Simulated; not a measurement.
## Worked example: basis-set limit for C4H8O (ethyl vinyl ether)

The species is C4H8O (13 atoms), meant as a singlet with charge 0. SMILES: `C=COCC`. The coordinates come from a PBE0-D4/def2-TZVP relaxation. This is one conformer, not always the lowest.

```xyz
13

C    -1.4839   -0.0167    1.6488
C    -0.8110   -1.0005    1.0579
O     0.0797   -0.9127    0.0564
C     0.3490    0.3826   -0.4457
C     1.3653    0.2571   -1.5495
H    -2.1681   -0.2648    2.4479
H    -1.3856    1.0246    1.3753
H    -0.9348   -2.0355    1.3593
H    -0.5836    0.8295   -0.8132
H     0.7230    1.0161    0.3686
H     2.2905   -0.1847   -1.1751
H     0.9848   -0.3722   -2.3561
H     1.5951    1.2425   -1.9599
```

MP2 energies, 5 core orbitals frozen:

| basis | X | functions | Hartree–Fock (Eh) | correlation (Eh) |
| --- | --- | --- | --- | --- |
| cc-pVDZ | 2 | 110 | -230.974902 | -0.739459 |
| cc-pVTZ | 3 | 262 | -231.044371 | -0.914799 |

The correlation energy converges as X⁻³, the Hartree–Fock energy about exponentially.

Q: Estimate the basis-set limit from the two largest sets.

A: 
1. Correlation: E(∞) = (3³ E(3) − 2³ E(2))/(3³ − 2³) = (27 × (-0.914799) − 8 × (-0.739459))/19 = -0.988626 Eh.
2. Hartree–Fock: take the larger basis, -231.044371 Eh; it moved by -69.47 mEh in the last step.
3. Total: -231.044371 + (-0.988626) = -232.032997 Eh.
4. cc-pVTZ holds 92.5 % of the extrapolated correlation energy, cc-pVDZ 74.8 %.

This is an estimate of the method's limit, not an exact energy. Double-zeta sets lie outside the range where X⁻³ holds well, so a D–T extrapolation is rough.

Cost: of two timed runs behind this (inputs of 13 atoms), the shorter took 1.5 s of wall time and the longer 9.9 s, on one thread of Arm Neoverse V2. Launch command of the longer: `dft run run.yaml --threads 1 --pin off --max-ram 3480MiB --events-out events.jsonl --progress --plain --runs-dir runs`. The hosts were shared with other jobs. The program was a development build.
